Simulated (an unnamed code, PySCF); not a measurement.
This PySCF input computes the CCSD(T)/cc-pVDZ energy of HCN in a bent triplet state, on an unrestricted reference (an excited state; the ground state is the linear singlet):

```python
from pyscf import gto, scf, mp, cc as ccmod

mol = gto.M(
    atom='''
    C    -0.50076219   -0.28146886    0.18228277
    N     0.63541505    0.21282904   -0.13431407
    H    -1.44333219    0.19900991   -0.15349818
    ''',
    basis='cc-pvdz',
    charge=0,
    spin=2,
    verbose=4,
)

mf = scf.UHF(mol)
mf.conv_tol = 1e-10
mf.max_cycle = 100
mf.kernel()
mo, _, stable, _ = mf.stability(return_status=True)
if not stable:
    mf.kernel(mf.make_rdm1(mo, mf.mo_occ))
mp2 = mp.MP2(mf, frozen=2).run()
cc = ccmod.CCSD(mf, frozen=2)
cc.max_cycle = 100
cc.kernel()
et = cc.ccsd_t()
print(f'E(CCSD(T)) = {cc.e_tot + et:.9f}')
```

### Question
Write the same calculation for the unnamed code and say what it gives.

### Answer

Unnamed-code input:
```yaml
crystal:
  periodic: [false, false, false]
  atoms:
    - {symbol: C, position_ang: [-0.50076219, -0.28146886, 0.18228277]}
    - {symbol: N, position_ang: [0.63541505, 0.21282904, -0.13431407]}
    - {symbol: H, position_ang: [-1.44333219, 0.19900991, -0.15349818]}
basis:
  gaussian:
    orbitals: cc-pVDZ
magnetization: {spin_polarized: true, initial_magnetization: 2}
correlation: {method: ccsd_t, electrons: outside_noble_gas}
```
It gives -93.01855 Eh, and PySCF -93.01855 Eh, a difference of 0.00 mEh, from the treatment of integrals.
